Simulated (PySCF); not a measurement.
**singlet [BCl2]+ at 6 levels**

Wanted: a comparison of 6 runs (BLYP/def2-TZVP, PBE0/def2-TZVP, SVWN5/def2-TZVP, TPSS/def2-TZVP, r2SCAN/def2-TZVP, wB97X/def2-TZVP) of singlet [BCl2]+. 

The calculation is run with PySCF 2.14.0.

3 further runs of the same task are left out: 3 set aside as unsound or not needed. Runs told in other sessions of the task aren't counted.

### Step 1. The structure to begin with

[BCl2]+ has 3 atoms, charge +1, and is taken as a singlet. SMILES of the parent species: `Cl[B]Cl`. Geometry: relaxed at PBE0-D4/def2-TZVP. That shape belongs to the parent species and isn't relaxed for this state.

Bond lengths: Cl1–B2 1.720 Å, B2–Cl3 1.720 Å. Angles: Cl1–B2–Cl3 125.4°.

### Step 2. The energy at BLYP/def2-TZVP (run 1)

File calc.py:

```python
from pyscf import gto, dft

mol = gto.Mole()
mol.atom = '''
Cl       0.371500      -1.525600       0.030000
B       -0.463900      -0.050300      -0.256900
Cl       0.081500       1.511100       0.213700
'''
mol.spin = 0
mol.verbose = 4
mol.max_memory = 1860
mol.basis = 'def2-tzvp'
mol.charge = 1
mol.build()

mf = dft.RKS(mol, xc='blyp')
mf.grids.level = 5
mf.conv_tol = 1e-10
mf.kernel()
if not mf.converged:
    mf = mf.newton().run(mf.mo_coeff, mf.mo_occ)

e_final = mf.e_tot
print('E(%s) = %.9f' % ('BLYP', e_final))
```

On the command line:

```
$ OMP_NUM_THREADS=1 python calc.py
```

Log:

```text
PySCF version 2.14.0

[INPUT] num. atoms = 3
[INPUT] num. electrons = 38
[INPUT] charge = 1
[INPUT] spin (= nelec alpha-beta = 2S) = 0
[INPUT] symmetry False subgroup None
[INPUT] Mole.unit = angstrom
[INPUT] Symbol           X                Y                Z      unit          X                Y                Z       unit  Magmom
[INPUT]  1 Cl     0.371500000000  -1.525600000000   0.030000000000 AA    0.702033255276  -2.882966175636   0.056691783737 Bohr   0.0
[INPUT]  2 B     -0.463900000000  -0.050300000000  -0.256900000000 AA   -0.876643949186  -0.095053224066  -0.485470641401 Bohr   0.0
[INPUT]  3 Cl     0.081500000000   1.511100000000   0.213700000000 AA    0.154012679152   2.855565146830   0.403834472820 Bohr   0.0

[... 64 lines left out ...]
converged SCF energy = -944.962605408634
E(BLYP) = -944.962605409
```

Wall time 17 s (1 thread of Arm Neoverse N1, shared host); peak memory 0.53 GiB.

### Step 3. The energy at PBE0/def2-TZVP (run 2)

File run.py:

```python
from pyscf import gto, dft

mol = gto.M(
    atom='Cl 0.371500 -1.525600 0.030000; B -0.463900 -0.050300 -0.256900; Cl 0.081500 1.511100 0.213700',
    charge=1,
    max_memory=1860,
    basis='def2-tzvp',
    verbose=3,
)

mf = dft.RKS(mol, xc='pbe0')
mf.conv_tol = 1e-10
mf.grids.level = 5
mf.kernel()
if not mf.converged:
    mf = mf.newton().run(mf.mo_coeff, mf.mo_occ)

etot = mf.e_tot
print('E(%s) = %.9f' % ('PBE0', etot))
```

On the command line:

```
$ OMP_NUM_THREADS=1 python run.py
```

Log:

```text
converged SCF energy = -944.625305092402
E(PBE0) = -944.625305092
```

Run time: 17 s. Hardware: 1 thread of Arm Neoverse N1, shared host; peak memory 0.53 GiB.

Runs 3 to 5 aren't shown in full; the table further down has their settings and results.

### Step 4. The energy at wB97X/def2-TZVP (run 6)

File geometry.xyz:

```xyz
3

Cl     0.371500    -1.525600     0.030000
B     -0.463900    -0.050300    -0.256900
Cl     0.081500     1.511100     0.213700
```

File input.py:

```python
from pyscf import gto, dft

molecule = gto.M(
    atom='geometry.xyz',
    spin=0,
    basis='def2-tzvp',
    charge=1,
    max_memory=1860,
    verbose=3,
)

myscf = dft.RKS(molecule, xc='wb97x')
myscf.conv_tol = 1e-10
myscf.grids.level = 5
myscf.kernel()
if not myscf.converged:
    myscf = myscf.newton().run(myscf.mo_coeff, myscf.mo_occ)

etot = myscf.e_tot
print('E(%s) = %.9f' % ('WB97X', etot))
```

On the command line:

```
$ OMP_NUM_THREADS=1 python input.py
```

Log:

```text
converged SCF energy = -944.948324502437
E(WB97X) = -944.948324502
```

It took 32 s on 1 thread of Arm Neoverse N1, shared host; peak memory 0.53 GiB.

### Step 5. Overview of the runs

```tsv
run	level	energy (Eh)	HOMO energy (eV)	LUMO energy (eV)	HOMO–LUMO gap (eV)	wall time
1	BLYP/def2-TZVP	-944.962605	-14.76	-11.75	3.01	17 s
2	PBE0/def2-TZVP	-944.625305	-16.29	-11.02	5.27	17 s
3	SVWN5/def2-TZVP	-941.730302	-15.07	-12.04	3.03	12 s
4	TPSS/def2-TZVP	-945.015957	-15.05	-11.79	3.26	37 s
5	r2SCAN/def2-TZVP	-944.888371	-15.26	-11.73	3.53	36 s
6	wB97X/def2-TZVP	-944.948325	-18.64	-8.72	9.91	32 s
```

### Step 6. Outcome

| quantity | value |
| --- | --- |
| run 6: total energy | -944.94832 Eh |
| run 6: HOMO energy | -18.64 eV |
| run 6: LUMO energy | -8.72 eV |
| run 6: HOMO–LUMO gap | 9.91 eV |

In words: The HOMO–LUMO gap runs from 3.01 eV (BLYP/def2-TZVP) to 9.91 eV (wB97X/def2-TZVP). Totals of different functionals can't be ranked against each other. All runs together took 2.5 min, the longest 37 s.
